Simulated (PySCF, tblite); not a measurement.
Isomers of C4H3ClO. Calculated harmonic vibrations of the isolated species, GFN2-xTB (tblite), most abundant isotopes, no scaling. The method is semi-empirical: single wavenumbers can be off by several per cent or more. One conformer each.

Electronic energies: PBE0/pcSseg-1 single points on the GFN2-xTB geometries (PySCF, gas phase).

```json
{"SMILES": "C#CCC(=O)Cl", "electronic energy, lowest = 0 (kcal/mol)": "12.3"}
{"SMILES": "O=C1C=C(Cl)C1", "electronic energy, lowest = 0 (kcal/mol)": "0.0"}
{"SMILES": "CC#CC(=O)Cl", "electronic energy, lowest = 0 (kcal/mol)": "6.6"}
```

Question: How do GFN2-xTB zero-point energies change the relative energies?

Answer: 
```json
{"SMILES": "O=C1C=C(Cl)C1", "ZPE (kcal/mol)": "36.1", "of it from modes above 1550 cm⁻¹": "18.0", "electronic (kcal/mol)": "0.0", "with ZPE, lowest = 0 (kcal/mol)": "0.0", "lowest mode (cm⁻¹)": "99", "rings": "1"}
{"SMILES": "CC#CC(=O)Cl", "ZPE (kcal/mol)": "34.8", "of it from modes above 1550 cm⁻¹": "18.9", "electronic (kcal/mol)": "6.6", "with ZPE, lowest = 0 (kcal/mol)": "5.3", "lowest mode (cm⁻¹)": "32", "rings": "0"}
{"SMILES": "C#CCC(=O)Cl", "ZPE (kcal/mol)": "34.7", "of it from modes above 1550 cm⁻¹": "19.2", "electronic (kcal/mol)": "12.3", "with ZPE, lowest = 0 (kcal/mol)": "10.8", "lowest mode (cm⁻¹)": "28", "rings": "0"}
```

The zero-point energies span 1.4 kcal/mol, from `C#CCC(=O)Cl` to `O=C1C=C(Cl)C1`. The order is unchanged.

Question: And how do the electronic energies of GFN2-xTB itself compare?

Answer: `O=C1C=C(Cl)C1` 0.0; `CC#CC(=O)Cl` 1.8; `C#CCC(=O)Cl` 9.1 kcal/mol, lowest = 0. Against the energies above, taken from the same isomer `O=C1C=C(Cl)C1`, the largest difference is 4.8 kcal/mol.

Wall-clock times with 9 atoms in the input, where recorded: PBE0/pcSseg-1 NMR shielding in PySCF (3 runs), 11 to 28 s each. They ran on one thread of Arm Neoverse V1 or Arm Neoverse V2 (where recorded). The times give a sense of scale. Some hosts were shared, so the times are rough.
